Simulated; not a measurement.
## BiOCl (P4/nmm, No. 129): band gap by level of theory

No measured value is used here.

```
level (code)                   value (eV)  cell (Å³/atom)
------------------------  ---------------  --------------
LDA                          ___           18.49
PBEsol                      2.52           18.49
r²SCAN                       ___           18.49
r²SCAN-D4                   3.01           18.73
r²SCAN+rVV10                2.99           18.57
HSE06                        ___           18.49
HSE06+SOC        3.25 (indirect)           18.49
r²SCAN0                     4.58           18.49
G0W0@PBEsol+SOC      3.44 ± 0.09           18.49
```

Problem. What belongs in the gaps?

Solution. 
- LDA, value (eV): 2.49
- r²SCAN, value (eV): 3.04
- HSE06, value (eV): 3.60

Computed values are for a static lattice. Spin–orbit coupling is included only where a level's name says +SOC; with heavier elements it mostly lowers gaps and can invert bands.  A ± on a computed value is a rough bar: the spread of its extrapolation, a floor set from checks against published values, or a statistical error. r²SCAN-D4, r²SCAN+rVV10: the gap is read on the k mesh or supercell of the run alone and can be too large. G0W0@PBEsol+SOC: the spin–orbit shift of the gap is added from PBEsol; filled d or f shells below the valence bands can shift G0W0 gaps through exchange with them, which wasn't tested here. Values are at the measured cell; r²SCAN-D4 at the level's own equilibrium cell; r²SCAN+rVV10 at the level's own relaxed cell. Cutoffs and k meshes differ between the levels. The program's density-functional and Hartree–Fock values are scalar-relativistic unless marked +SOC, with PAW data made under PBE.
